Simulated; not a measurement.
Job for the program: U-CCSD(T)/cc-pVDZ on CH2O (SMILES C=O), a point of a bond scan (R = 2.398 Å).

Input:
```yaml
crystal:
  periodic: [false, false, false]
  atoms:
    - {symbol: C, position_ang: [-0.51670530, 0.09829819, 0.00047900]}
    - {symbol: O, position_ang: [1.83876258, -0.34980681, -0.00170460]}
    - {symbol: H, position_ang: [-1.26944100, -0.71409007, 0.00072611]}
    - {symbol: H, position_ang: [-0.91855633, 1.13033542, 0.00130223]}
basis:
  gaussian:
    orbitals: cc-pVDZ
correlation: {method: ccsd_t, electrons: outside_noble_gas}
scf: {omitted_lower_state_checks: [cluster_reference]}
magnetization: {spin_polarized: true, initial_magnetization: 0}
```

The log:

```
WARN dft: RAYON_NUM_THREADS=2 ignored (pool sized by the plan → 2); use --threads N
Functional definition: HF
these checks for a lower state are left out or cut short: cluster_reference
integrals: 0.01 GiB planned
351 factors; integrals over basis functions are off by at most 6.5e-4 eV
mean field: 0.06 GiB planned
mean field evaluation 1: about -3070.3094 eV, gradient 4.8e1 eV
mean field evaluation 2: about -3070.3093 eV, gradient 4.8e1 eV
mean field evaluation 4: about -3079.2583 eV, gradient 3.4e1 eV
mean field evaluation 8: about -3090.3893 eV, gradient 2.7e-1 eV
mean field evaluation 16: about -3090.7046 eV, gradient 2.0e0 eV
mean field evaluation 32: about -3092.7533 eV, gradient 9.9e-5 eV
mean field evaluation 64: about -3094.3544 eV, gradient 1.1e0 eV
mean field evaluation 96: about -3091.8885 eV, gradient 4.6e-4 eV
mean field evaluation 128: about -3094.2748 eV, gradient 1.9e0 eV
mean field evaluation 160: about -3092.7500 eV, gradient 5.9e-2 eV
mean field evaluation 192: about -3093.9206 eV, gradient 1.2e-4 eV
mean field evaluation 224: about -3094.3084 eV, gradient 1.8e0 eV
mean field -3094.37276528 eV, -113.7161016827 hartree, gradient 1.0e-6 eV, S^2 1.924731; 22 other end points of the search recorded, 0 dependent functions left out
2 core orbitals not correlated
reference -3094.37276528 eV, -113.7161016827 hartree; 6, 6 occupied and 30, 30 virtual orbitals, 351 factors
second order -5.46113013 eV of doubles, -0.00000000 eV of singles
coupled cluster: 0.08 GiB planned
cycle   1  -6.19729716 eV  change   -7.4e-1 eV  update   5.3e-2
cycle   2  -6.42849114 eV  change   -2.3e-1 eV  update   2.3e-2
cycle   3  -6.46311677 eV  change   -3.5e-2 eV  update   1.5e-2
cycle   4  -6.47477062 eV  change   -1.2e-2 eV  update   1.1e-2
cycle   5  -6.48549032 eV  change   -1.1e-2 eV  update   7.5e-3
cycle   6  -6.49984793 eV  change   -1.4e-2 eV  update   5.2e-3
cycle   7  -6.50715037 eV  change   -7.3e-3 eV  update   3.3e-3
cycle   8  -6.51064355 eV  change   -3.5e-3 eV  update   2.1e-3
cycle   9  -6.51248553 eV  change   -1.8e-3 eV  update   1.5e-3
cycle  10  -6.51344647 eV  change   -9.6e-4 eV  update   1.0e-3
cycle  11  -6.51448434 eV  change   -1.0e-3 eV  update   6.6e-4
cycle  12  -6.51436319 eV  change    1.2e-4 eV  update   3.9e-4
cycle  13  -6.51432978 eV  change    3.3e-5 eV  update   2.5e-4
cycle  14  -6.51418264 eV  change    1.5e-4 eV  update   1.8e-4
cycle  15  -6.51427844 eV  change   -9.6e-5 eV  update   9.6e-5
cycle  16  -6.51435238 eV  change   -7.4e-5 eV  update   4.5e-5
cycle  17  -6.51437176 eV  change   -1.9e-5 eV  update   2.6e-5
cycle  18  -6.51436642 eV  change    5.3e-6 eV  update   1.7e-5
cycle  19  -6.51435329 eV  change    1.3e-5 eV  update   1.1e-5
cycle  20  -6.51434273 eV  change    1.1e-5 eV  update   7.6e-6
cycle  21  -6.51433605 eV  change    6.7e-6 eV  update   4.7e-6
cycle  22  -6.51433250 eV  change    3.5e-6 eV  update   3.0e-6
coupled cluster: 0.08 GiB planned
perturbative correction -0.11909206 eV, -0.0043765527 hartree
WARN: the results are in doubt because among natural orbitals full CI differs from the method by -0.094 eV
Total energy: -3101.00618984 eV, -113.9598755392 hartree
In doubt: among natural orbitals full CI differs from the method by -0.094 eV
Checks for a lower state left out: cluster_reference
```

The run converged. Its determinant has ⟨S²⟩ = 1.92, a mixture of spin states.

Warnings raised: large difference.

Cost: roughly 1.4 core-seconds.
